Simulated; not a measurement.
**triplet SiH2: levels of theory compared**

We compute a comparison of 6 runs (UHF/3-21G, U-r2SCAN0/3-21G, UB3LYP/3-21G, UPBE/cc-pVDZ, RPA@PBE/3-21G, UCCSD/3-21G) of triplet SiH2. 

The calculation is run with an electronic-structure code.

61 further runs of the same task are left out: 61 set aside as unsound or not needed.

### 1 The molecule

SiH2: 3 atoms, total charge 0, spin state triplet. As SMILES of the parent species, `[H][Si][H]`. Geometry: relaxed at GFN2-xTB. That shape belongs to the parent species and isn't relaxed for this state.

Bond lengths: Si1–H2 1.486 Å, Si1–H3 1.485 Å. Angles: H2–Si1–H3 97.1°.

### 2 The energy at UHF/3-21G (run 1)

Input file input.yaml:

```yaml
crystal:
  periodic: [false, false, false]
  atoms:
    - symbol: Si
      position_ang: [0.005220, -0.008160, -0.655700]
    - symbol: H
      position_ang: [1.110230, -0.020010, 0.337410]
    - symbol: H
      position_ang: [-1.115450, 0.028170, 0.318290]
basis:
  gaussian: {orbitals: 3-21G.json}
magnetization: {spin_polarized: true, initial_magnetization: 2}
hamiltonian: {xc: hf}
accuracy: high
```

The basis set 3-21G is read from a file made from the Basis Set Exchange's data (not shown).

The run is started by

```bash
dft run input.yaml --threads 1 --pin off --max-ram 2610MiB --events-out events.jsonl --progress --plain --runs-dir runs
```

Output:

```text
Warning: RAYON_NUM_THREADS=1 ignored (pool sized by the plan → 1); use --threads N
Functional definition: HF
  name "HF"
  exchange = exact_x
  correlation = 0
330 factors; integrals over basis functions are off by at most 2.8e-9 eV
mean field evaluation 1: about -7849.2751 eV, gradient 5.1e0 eV
mean field evaluation 2: about -7849.2776 eV, gradient 5.1e0 eV
mean field evaluation 4: about -7849.6832 eV, gradient 7.9e-1 eV
mean field evaluation 8: about -7849.7082 eV, gradient 2.7e-2 eV
mean field -7849.70818513 eV, -288.4714550802 hartree, gradient 2.8e-8 eV, S^2 2.005947; 0 other end points of the search recorded, 0 dependent functions left out
reference -7849.70818513 eV, -288.4714550802 hartree; 9, 7 occupied and 8, 10 virtual orbitals, 330 factors
Total energy: -7849.70818513 eV, -288.4714550802 hartree
```

It took 0.1 s on 1 thread of Arm Neoverse V1, shared host.

### 3 A single-point energy at U-r2SCAN0/3-21G (run 2)

Input file input.yaml:

```yaml
crystal:
  periodic: [false, false, false]
  atoms:
    - {symbol: Si, position_ang: [0.005220, -0.008160, -0.655700]}
    - {symbol: H, position_ang: [1.110230, -0.020010, 0.337410]}
    - {symbol: H, position_ang: [-1.115450, 0.028170, 0.318290]}
basis:
  gaussian:
    orbitals: 3-21G.json
magnetization:
  spin_polarized: true
  initial_magnetization: 2
hamiltonian:
  xc: {name: r2SCAN0}
accuracy: high
```

The basis set 3-21G is read from a file made from the Basis Set Exchange's data (not shown).

The run is started by

```bash
dft run input.yaml --threads 1 --pin off --max-ram 2610MiB --events-out events.jsonl --progress --plain --runs-dir runs
```

Output:

```text
Warning: RAYON_NUM_THREADS=1 ignored (pool sized by the plan → 1); use --threads N
Functional definition: r2SCAN0
  name "r2SCAN0"
  parameter a = 0.25
  parameter k0 = 0.174
  parameter k1 = 0.065
  parameter a1 = 4.9479
  exchange = (1 - a)*r2scan_x(k0 = k0, k1 = k1, a1 = a1) + a*exact_x
  correlation = r2scan_c
330 factors; integrals over basis functions are off by at most 2.8e-9 eV
mean field evaluation 1: about -7863.7634 eV, gradient 2.6e0 eV
mean field evaluation 2: about -7863.8685 eV, gradient 7.6e-1 eV
mean field evaluation 4: about -7863.8829 eV, gradient 1.6e-1 eV
mean field evaluation 8: about -7863.8797 eV, gradient 4.9e-3 eV
mean field evaluation 16: about -7863.8797 eV, gradient 2.2e-7 eV
mean field -7863.87969637 eV, -288.9922485125 hartree, gradient 1.8e-8 eV, S^2 2.002924; 0 other end points of the search recorded, 0 dependent functions left out
reference -7863.87969752 eV, -288.9922485549 hartree; 9, 7 occupied and 8, 10 virtual orbitals, 330 factors
Total energy: -7863.87969752 eV, -288.9922485549 hartree
```

Run time: 2.5 s. Hardware: 1 thread of Arm Neoverse V1, shared host; peak memory 0.16 GiB.

Runs 3 to 4 aren't shown in full; the table further down has their settings and results.

### 4 A single-point energy at RPA@PBE/3-21G (run 5)

Input file input.yaml:

```yaml
basis:
  gaussian: {orbitals: 3-21G.json}
crystal:
  periodic: [false, false, false]
  atoms:
    - {symbol: Si, position_ang: [0.005220, -0.008160, -0.655700]}
    - {symbol: H, position_ang: [1.110230, -0.020010, 0.337410]}
    - {symbol: H, position_ang: [-1.115450, 0.028170, 0.318290]}
magnetization: {spin_polarized: true, initial_magnetization: 2}
hamiltonian: {xc: {name: PBE}}
correlation: {method: rpa, frozen_orbitals: {H: 0, Si: 5}}
accuracy: high
```

The basis set 3-21G is read from a file made from the Basis Set Exchange's data (not shown).

The run is started by

```bash
dft run input.yaml --threads 1 --pin off --max-ram 2610MiB --events-out events.jsonl --progress --plain --runs-dir runs
```

Output:

```text
Warning: RAYON_NUM_THREADS=1 ignored (pool sized by the plan → 1); use --threads N
Functional definition: PBE
  name "PBE"
  parameter kappa = 0.804
  parameter beta = 0.06672455060314922
  exchange = pbe_x(kappa = kappa, mu = beta*pi^2/3)
  correlation = pbe_c(beta = beta)
330 factors; integrals over basis functions are off by at most 2.8e-9 eV
mean field evaluation 1: about -7860.4580 eV, gradient 4.4e0 eV
mean field evaluation 2: about -7860.4516 eV, gradient 4.4e0 eV
mean field evaluation 4: about -7860.6446 eV, gradient 7.5e-1 eV
mean field evaluation 8: about -7860.6501 eV, gradient 1.9e-3 eV
mean field evaluation 16: about -7860.6501 eV, gradient 2.8e-8 eV
mean field -7860.65008180 eV, -288.8735623661 hartree, gradient 2.8e-8 eV, S^2 2.001966; 0 other end points of the search recorded, 0 dependent functions left out
5 core orbitals not correlated: weight in the atoms' cores, before any rotation towards them, 1.000 or more for the frozen orbitals, at most 0.000 for the correlated occupied ones
reference -7849.48334034 eV, -288.4631921864 hartree; 4, 2 occupied and 8, 10 virtual orbitals, 330 factors
Total energy: -7852.00361427 eV, -288.5558105453 hartree
```

Run time: 0.97 s. Hardware: 1 thread of Arm Neoverse V1, shared host; peak memory 0.1 GiB.

### 5 The energy at UCCSD/3-21G (run 6)

Input file in.yaml:

```yaml
crystal:
  periodic: [false, false, false]
  atoms:
    - {symbol: Si, position_ang: [0.005220, -0.008160, -0.655700]}
    - {symbol: H, position_ang: [1.110230, -0.020010, 0.337410]}
    - {symbol: H, position_ang: [-1.115450, 0.028170, 0.318290]}
basis:
  gaussian: {orbitals: 3-21G.json}
magnetization: {spin_polarized: true, initial_magnetization: 2}
correlation: {method: ccsd, frozen_orbitals: {H: 0, Si: 5}}
accuracy: high
scf: {omitted_lower_state_checks: [cluster_reference, increment]}
```

The basis set 3-21G is read from a file made from the Basis Set Exchange's data (not shown).

The run is started by

```bash
dft run in.yaml --threads 1 --pin off --max-ram 2610MiB --events-out events.jsonl --progress --plain --runs-dir runs
```

Output:

```text
Warning: RAYON_NUM_THREADS=1 ignored (pool sized by the plan → 1); use --threads N
[... 4 set-up lines as earlier in the session ...]
these checks for a lower state are left out or cut short: cluster_reference, increment
330 factors; integrals over basis functions are off by at most 2.8e-9 eV
mean field evaluation 1: about -7849.2751 eV, gradient 5.1e0 eV
mean field evaluation 2: about -7849.2776 eV, gradient 5.1e0 eV
mean field evaluation 4: about -7849.6832 eV, gradient 7.9e-1 eV
mean field evaluation 8: about -7849.7082 eV, gradient 2.7e-2 eV
mean field -7849.70818513 eV, -288.4714550802 hartree, gradient 2.8e-8 eV, S^2 2.005947; 0 other end points of the search recorded, 0 dependent functions left out
5 core orbitals not correlated: weight in the atoms' cores, before any rotation towards them, 1.000 or more for the frozen orbitals, at most 0.000 for the correlated occupied ones
reference -7849.70818513 eV, -288.4714550802 hartree; 4, 2 occupied and 8, 10 virtual orbitals, 330 factors
second order -0.98181357 eV of doubles, -0.00000000 eV of singles
cycle   1  -1.25550747 eV  change   -2.7e-1 eV  update   4.6e-2
cycle   2  -1.40104981 eV  change   -1.5e-1 eV  update   2.0e-2
cycle   3  -1.40821609 eV  change   -7.2e-3 eV  update   5.6e-3
cycle   4  -1.41026070 eV  change   -2.0e-3 eV  update   1.9e-3
cycle   5  -1.40974185 eV  change    5.2e-4 eV  update   4.5e-4
cycle   6  -1.41006027 eV  change   -3.2e-4 eV  update   1.5e-4
cycle   7  -1.41009303 eV  change   -3.3e-5 eV  update   6.5e-5
cycle   8  -1.41004517 eV  change    4.8e-5 eV  update   2.2e-5
cycle   9  -1.41006852 eV  change   -2.3e-5 eV  update   4.8e-6
cycle  10  -1.41006321 eV  change    5.3e-6 eV  update   1.1e-6
cycle  11  -1.41006321 eV  change   -1.6e-9 eV  update   2.3e-7
cycle  12  -1.41006331 eV  change   -9.9e-8 eV  update   8.3e-8
cycle  13  -1.41006334 eV  change   -2.6e-8 eV  update   2.7e-8
cycle  14  -1.41006333 eV  change    6.2e-9 eV  update   1.5e-8
cycle  15  -1.41006318 eV  change    1.5e-7 eV  update   4.3e-8
cycle  16  -1.41006311 eV  change    7.6e-8 eV  update   1.6e-8
cycle  17  -1.41006311 eV  change   4.9e-10 eV  update   3.0e-9
cycle  18  -1.41006311 eV  change  -7.9e-10 eV  update   1.1e-9
cycle  19  -1.41006311 eV  change  -2.1e-10 eV  update  4.6e-10
Total energy: -7851.11824824 eV, -288.5232739437 hartree
Checks for a lower state left out: cluster_reference, increment
```

Wall time 0.24 s (1 thread of Arm Neoverse V1, shared host).

### 6 All runs side by side

| run | level | frozen core orbitals | energy (Eh) | ⟨S²⟩ | wall time |
| --- | --- | --- | --- | --- | --- |
| 1 | UHF/3-21G | – | -288.471455 | 2.006 | 0.1 s |
| 2 | U-r2SCAN0/3-21G | – | -288.992249 | 2.003 | 2.5 s |
| 3 | UB3LYP/3-21G | – | -289.051396 | 2.001 | 0.97 s |
| 4 | UPBE/cc-pVDZ | – | -290.413209 | 2.002 | 1.4 s |
| 5 | RPA@PBE/3-21G | 5 | -288.555811 | 2.002 | 0.97 s |
| 6 | UCCSD/3-21G | 5 | -288.523274 | 2.006 | 0.24 s |

### 7 Outcome

| quantity | value |
| --- | --- |
| run 6: total energy | -288.52327 Eh |
| run 6: correlation energy (5 core orbitals frozen) | -51.8 mEh |
| run 6: ⟨S²⟩ of the reference determinant | 2.006 |
| run 6: T1 diagnostic | 0.010 |

What this shows: Totals of different functionals can't be ranked against each other. All runs together took 6.2 s, the longest 2.5 s.
